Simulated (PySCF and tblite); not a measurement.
Results of a calculation; reference values are marked as such.
2-methoxyethanol, C₃H₈O₂, numbered as in [CH3:1][O:2][CH2:3][CH2:4][OH:5].

The ensemble was built from 150 distance-geometry starts (ETKDG and KDG, MMFF94s, GFN2-xTB) and rests on GFN2-xTB geometries. Free energies are B3LYP-D3(BJ)/pcSseg-1 (IEF-PCM, acetonitrile) single points with GFN2-xTB rigid-rotor and vibrational terms (modes under about 100 cm⁻¹ blended into free rotors). Symmetry numbers and mirror images are counted. Conformers within 3 kcal/mol (GFN2-xTB free energy) were kept, 10 at most. Couplings: B3LYP/6-31G* with pcJ-1 on H (gas phase; spin-dipole term only for pairs with B, N, F, Si or P). Couplings are for ¹H; a prime marks the second kind of pair between the same two sets of atoms. H–H couplings come out 0.1 to 0.9 Hz lower than with pcJ-1 on all atoms. Run with PySCF (density fitting) and tblite.

Torsions listed: C1–O2–C3–C4, O2–C3–C4–O5, C3–C4–O5–H5. Of a mirror pair one member is shown.

```json
{"conformer": "1", "shape": "179°, -63°, 51°", "weight %": "71.5"}
{"conformer": "2", "shape": "80°, 58°, -40°", "weight %": "17.7"}
{"conformer": "3", "shape": "-178°, -177°, 62°", "weight %": "5.3"}
{"conformer": "4", "shape": "180°, 180°, 180°", "weight %": "1.4"}
{"conformer": "5", "shape": "-70°, 82°, 60°", "weight %": "1.2"}
```

Not shown: 4 more, 2.9 % in all.

(1) Give the couplings in each conformer and the averages at 298.15 K (pairs that fast motion interchanges averaged).

Results:

(1) 
```
  coupling  pairs      1      2      3      4      5  average (Hz)
 ²J(H1,H1)      3  -10.9  -11.1  -10.8  -10.8  -10.9         -10.9
 ²J(H3,H3)      1   -9.0  -12.7   -7.5   -7.9  -13.5          -9.7
 ³J(H3,H4)      2    2.1    2.4   10.9   10.8    0.2           2.9
³J(H3,H4′)      2    5.9    6.3    5.1    5.3    5.9           5.9
 ²J(H4,H4)      1  -11.8  -11.9  -11.5   -6.9  -13.3         -11.7
 ³J(H4,H5)      2    7.6    6.3    9.3    1.5    8.6           7.3
```


Conformer gaps in pcSseg-1 on xTB geometries can be 2 kcal/mol off for S=O, P=O and other polar bonds.

Cost: the run behind this (13 atoms in its input) took 2.8 min on one thread of Arm Neoverse V1. The host was shared, so the time is rough.
